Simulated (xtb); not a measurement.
xtb input (GFN2-xTB):

```bash
xtb mol.xyz --gfn 2 --sp --chrg -1 --uhf 0
```
mol.xyz:
```
3

C     -0.00000000    -0.00000000    -0.48944061
C      0.00000000     0.00000000     0.74906153
H     -0.00000000    -0.00000000    -1.55772552
```

End of the output:

```
         :::::::::::::::::::::::::::::::::::::::::::::::::::::
         ::                     SUMMARY                     ::
         :::::::::::::::::::::::::::::::::::::::::::::::::::::
         :: total energy              -4.789831703068 Eh    ::
         :: gradient norm              0.050127120910 Eh/a0 ::
         :: HOMO-LUMO gap              6.305238903136 eV    ::
         ::.................................................::
         :: SCC energy                -4.897343762498 Eh    ::
         :: -> isotropic ES            0.174681292338 Eh    ::
         :: -> anisotropic ES          0.009033629066 Eh    ::
         :: -> anisotropic XC          0.006228498355 Eh    ::
         :: -> dispersion             -0.001114885323 Eh    ::
         :: repulsion energy           0.107512059430 Eh    ::
         :: add. restraining           0.000000000000 Eh    ::
         :: total charge              -1.000000000000 e     ::
         :::::::::::::::::::::::::::::::::::::::::::::::::::::

           -------------------------------------------------
          |                Property Printout                |
           -------------------------------------------------

    * Orbital Energies and Occupations

         #    Occupation            Energy/Eh            Energy/eV
      -------------------------------------------------------------
         1        2.0000           -0.2532017              -6.8900
         2        2.0000           -0.2006935              -5.4611
         3        2.0000           -0.0375027              -1.0205
         4        2.0000           -0.0375027              -1.0205
         5        2.0000           -0.0298433              -0.8121 (HOMO)
         6                          0.2018699               5.4932 (LUMO)
         7                          0.2018699               5.4932
         8                          0.4650586              12.6549
         9                          1.3809191              37.5767
      -------------------------------------------------------------
                  HL-Gap            0.2317133 Eh            6.3052 eV
             Fermi-level            0.0860133 Eh            2.3405 eV

     #   Z          covCN         q      C6AA      α(0)
     1   6 C        1.907    -0.249    38.578    10.031
     2   6 C        0.981    -0.536    57.797    12.769
     3   1 H        0.927    -0.215    11.989     5.415

 Mol. C6AA /au·bohr⁶  :        298.353743
 Mol. C8AA /au·bohr⁸  :       7449.899826
 Mol. α(0) /au        :         28.214516

Wiberg/Mayer (AO) data.
largest (>0.10) Wiberg bond orders for each atom

 ---------------------------------------------------------------------------
Note: The following floating-point exceptions are signalling: IEEE_DENORMAL
normal termination of xtb
     #   Z sym  total        # sym  WBO       # sym  WBO       # sym  WBO
 ---------------------------------------------------------------------------
     1   6 C    3.869 --     2 C    2.959     3 H    0.911
     2   6 C    3.002 --     1 C    2.959
     3   1 H    0.954 --     1 C    0.911
 ---------------------------------------------------------------------------

Topologies differ in total number of bonds
Writing topology from bond orders to xtbtopo.mol

molecular dipole:
                 x           y           z       tot (Debye)
 q only:        0.000       0.000       0.104
   full:       -0.000      -0.000      -0.622       1.580
molecular quadrupole (traceless):
                xx          xy          yy          xz          yz          zz
 q only:        1.574       0.000       1.574       0.000       0.000      -3.148
  q+dip:        0.620       0.000       0.620      -0.000       0.000      -1.241
   full:        1.559       0.000       1.559      -0.000       0.000      -3.117

           -------------------------------------------------
          | TOTAL ENERGY               -4.789831703068 Eh   |
          | GRADIENT NORM               0.050127120910 Eh/α |
          | HOMO-LUMO GAP               6.305238903136 eV   |
           -------------------------------------------------

------------------------------------------------------------------------
------------------------------------------------------------------------
 total:
 SCF:
```
